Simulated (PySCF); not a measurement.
Basis set benchmark on one molecule

Molecule: `InChI=1S/C3H8S/c1-3(2)4/h3-4H,1-2H3`.

Molfile (atoms numbered from 1):
```
C3H8S
     RDKit          3D

 12 11  0  0  0  0  0  0  0  0999 V2000
    0.8239    1.0085   -0.2925 C   0  0  0  0  0  0  0  0  0  0  0  0
    0.1557   -0.0888    0.5200 C   0  0  0  0  0  0  0  0  0  0  0  0
   -1.2793   -0.3487    0.0901 C   0  0  0  0  0  0  0  0  0  0  0  0
    1.1518   -1.6262    0.5399 S   0  0  0  0  0  0  0  0  0  0  0  0
    0.2552    1.9498   -0.2160 H   0  0  0  0  0  0  0  0  0  0  0  0
    0.8676    0.7323   -1.3590 H   0  0  0  0  0  0  0  0  0  0  0  0
    1.8514    1.1913    0.0514 H   0  0  0  0  0  0  0  0  0  0  0  0
    0.1623    0.2013    1.5849 H   0  0  0  0  0  0  0  0  0  0  0  0
   -1.3177   -0.6826   -0.9598 H   0  0  0  0  0  0  0  0  0  0  0  0
   -1.7474   -1.1258    0.7104 H   0  0  0  0  0  0  0  0  0  0  0  0
   -1.8809    0.5719    0.1705 H   0  0  0  0  0  0  0  0  0  0  0  0
    1.0728   -1.8656   -0.7887 H   0  0  0  0  0  0  0  0  0  0  0  0
  1  2  1  0
  2  3  1  0
  2  4  1  0
  1  5  1  0
  1  6  1  0
  1  7  1  0
  2  8  1  0
  3  9  1  0
  3 10  1  0
  3 11  1  0
  4 12  1  0
M  END
```

Geometry PBE0-D3(BJ)/def2-SVP throughout; GIAO in PySCF 2.14.0 with density-fitted response routines, gas phase, one conformer, non-relativistic; equivalent atoms averaged; functional PBE0.

Reference values (measured; solution, not stated per compound (mostly CDCl3 or CCl4); Pretsch, Buehlmann, Badertscher, Structure Determination of Organic Compounds, 4th ed. (2009)): δ(C2) = 29.9 ppm, δ(C1/C3) = 27.4 ppm, δ(H8) = 3.16 ppm, δ(H5/H6/H7/H9/H10/H11) = 1.34 ppm. Computed shifts are taken against TMS, calculated as an isolated molecule at each level.

Task: How do the basis sets STO-3G, 6-31G, pcSseg-0, 6-31G*, def2-SVP, cc-pVDZ, pcSseg-1, 6-311+G(2d,p), aug-cc-pVDZ, def2-TZVP, IGLO-III, cc-pVTZ, pcSseg-2 perform against the reference? Times are CPU seconds on shared hosts with different chips, so compare them loosely.

Result: 
```tsv
basis set	functions	C2	C1/C3	H8	H5/H6/H7/H9/H10/H11	mean abs. error C	mean abs. error H	core-s
STO-3G	32	35.3	24.4	1.04	0.83	4.2	1.32	4.8
6-31G	56	34.7	30.2	2.86	1.52	3.8	0.24	9.3
pcSseg-0	56	33.7	32.2	2.33	1.44	4.3	0.46	3.9
6-31G*	76	33.6	29.0	2.67	1.34	2.7	0.25	7.2
def2-SVP	100	34.1	29.0	2.29	1.21	2.9	0.50	8.9
cc-pVDZ	100	38.3	30.3	2.40	1.27	5.7	0.42	8.2
pcSseg-1	115	36.9	31.1	2.36	1.32	5.4	0.41	7.3
6-311+G(2d,p)	164	38.2	30.3	2.60	1.33	5.6	0.29	26
aug-cc-pVDZ	168	39.4	29.7	2.66	1.43	5.9	0.29	19
def2-TZVP	178	38.8	31.1	2.53	1.33	6.3	0.32	21
IGLO-III	229	38.9	31.7	2.53	1.33	6.7	0.32	30
cc-pVTZ	236	38.1	30.8	2.54	1.32	5.8	0.32	35
pcSseg-2	263	39.3	32.1	2.57	1.33	7.1	0.30	20
```

For ¹³C the closest is 6-31G* (2.7 ppm, with def2-SVP practically level) and the furthest pcSseg-2 (7.1 ppm).

For ¹H the closest is 6-31G (0.24 ppm, with 6-31G* practically level) and the furthest STO-3G (1.32 ppm). Where a smaller basis beats a larger one, errors probably cancel; the largest sets show where the functional converges. One molecule is a small sample, and vibrational and solvent effects are absent from the calculation.

A small basis that lands close on one nucleus may do so by chance; judge by the trend and by all nuclei.

Hardware for the timed runs behind this: one thread of Arm Neoverse V1 or Arm Neoverse V2 (where recorded). Some machines were shared with other jobs.
